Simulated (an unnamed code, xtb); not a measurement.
# C5H11Cl: which of two isomers lies lower

Structure X is `CCC[C@H](C)Cl`, a singlet and structure Y is `CCC(Cl)CC`, a singlet. Both are isolated molecules in the gas phase, relaxed with PBE-D3(BJ)/def2-SVP, each in the lowest conformer that the search found.

X (Å):

```yaml
atoms:
  - { symbol: C, position_ang: [2.0212, 0.1604, 1.3670] }
  - { symbol: C, position_ang: [0.9455, -0.7612, 0.7930] }
  - { symbol: C, position_ang: [1.0995, -1.0000, -0.7103] }
  - { symbol: C, position_ang: [0.0527, -1.9190, -1.3342] }
  - { symbol: C, position_ang: [0.2942, -2.2085, -2.8079] }
  - { symbol: Cl, position_ang: [-1.6152, -1.1809, -1.1470] }
  - { symbol: H, position_ang: [3.0395, -0.2563, 1.2170] }
  - { symbol: H, position_ang: [1.9989, 1.1575, 0.8793] }
  - { symbol: H, position_ang: [1.8831, 0.3193, 2.4552] }
  - { symbol: H, position_ang: [0.9654, -1.7410, 1.3203] }
  - { symbol: H, position_ang: [-0.0631, -0.3361, 0.9801] }
  - { symbol: H, position_ang: [2.0951, -1.4568, -0.9146] }
  - { symbol: H, position_ang: [1.0877, -0.0299, -1.2552] }
  - { symbol: H, position_ang: [-0.0069, -2.8666, -0.7594] }
  - { symbol: H, position_ang: [1.2736, -2.7149, -2.9373] }
  - { symbol: H, position_ang: [-0.4955, -2.8637, -3.2224] }
  - { symbol: H, position_ang: [0.3093, -1.2677, -3.3940] }
```

Y (Å):

```yaml
atoms:
  - { symbol: C, position_ang: [0.5121, -1.3754, -1.9556] }
  - { symbol: C, position_ang: [-0.1394, -2.2491, -0.8839] }
  - { symbol: C, position_ang: [-1.3398, -1.6288, -0.1636] }
  - { symbol: C, position_ang: [-1.0532, -0.3151, 0.5616] }
  - { symbol: C, position_ang: [-2.2135, 0.2050, 1.4075] }
  - { symbol: Cl, position_ang: [-2.7092, -1.3853, -1.3637] }
  - { symbol: H, position_ang: [1.3223, -1.9260, -2.4731] }
  - { symbol: H, position_ang: [0.9573, -0.4539, -1.5293] }
  - { symbol: H, position_ang: [-0.2357, -1.0718, -2.7153] }
  - { symbol: H, position_ang: [-0.4683, -3.2107, -1.3299] }
  - { symbol: H, position_ang: [0.6047, -2.5113, -0.0982] }
  - { symbol: H, position_ang: [-1.7504, -2.3661, 0.5567] }
  - { symbol: H, position_ang: [-0.7501, 0.4500, -0.1837] }
  - { symbol: H, position_ang: [-0.1616, -0.4936, 1.2046] }
  - { symbol: H, position_ang: [-3.1045, 0.3869, 0.7746] }
  - { symbol: H, position_ang: [-2.5015, -0.5263, 2.1914] }
  - { symbol: H, position_ang: [-1.9484, 1.1548, 1.9127] }
```

Runs give these differences E(Y) − E(X): GFN2-xTB +0.64 kcal/mol; HF/STO-3G +0.98 kcal/mol (at GFN2-xTB geometries); r2SCAN-D4/def2-SVP +0.02 kcal/mol (at GFN2-xTB geometries).

Problem. Estimate E(Y) − E(X) at the level CCSD(T)/def2-SVP + ΔMP2/def2-TZVPP.

Solution. Too close to call at this level: CCSD(T)/def2-SVP + ΔMP2/def2-TZVPP gives E(Y) − E(X) = +0.36 kcal/mol.

The same difference at several levels:

```tsv
level	geometry	E(Y) − E(X) (kcal/mol)	departure from the last row (kcal/mol)	job, with rough time for the two
GFN2-xTB	GFN2-xTB	+0.64	+0.28	optimisation
HF/STO-3G	GFN2-xTB	+0.98	+0.62	single point, 0.6 s
r2SCAN-D4/def2-SVP	GFN2-xTB	+0.02	−0.34	single point, 4.3 s
PBE-D3(BJ)/def2-SVP	PBE-D3(BJ)/def2-SVP	−0.10	−0.46	optimisation, 26 s
HF/def2-SVP	PBE-D3(BJ)/def2-SVP	+0.89	+0.54	part of the CCSD(T) run
MP2/def2-SVP	PBE-D3(BJ)/def2-SVP	−0.05	−0.41	part of the CCSD(T) run
CCSD(T)/def2-SVP	PBE-D3(BJ)/def2-SVP	+0.06	−0.30	single point
CCSD(T)/def2-SVP + ΔMP2/def2-TZVPP	PBE-D3(BJ)/def2-SVP	+0.36		single point, 84 s
```

As drawn, both hold the same kinds of bond in the same numbers.

The largest departure from CCSD(T)/def2-SVP + ΔMP2/def2-TZVPP is that of HF/STO-3G, 0.62 kcal/mol. The last row adds to CCSD(T) the change of the MP2 difference between the two basis sets, here +0.30 kcal/mol.

With thermal terms from frequencies at re-optimised GFN2-xTB minima (ideal gas, soft modes damped towards free rotors, one conformer each, 298.15 K, 1 atm): the zero-point term adds +0.14 kcal/mol; ΔH is +0.44 and ΔG +0.71 kcal/mol.

The correlated steps freeze 10 core orbitals. Mirror images aren't counted in ΔG. Run with the unnamed code, xtb 6.7.1; the last row on 2 threads of Intel(R) Xeon(R) Platinum 8375C CPU @ 2.90GHz (Ice Lake) on a shared host.
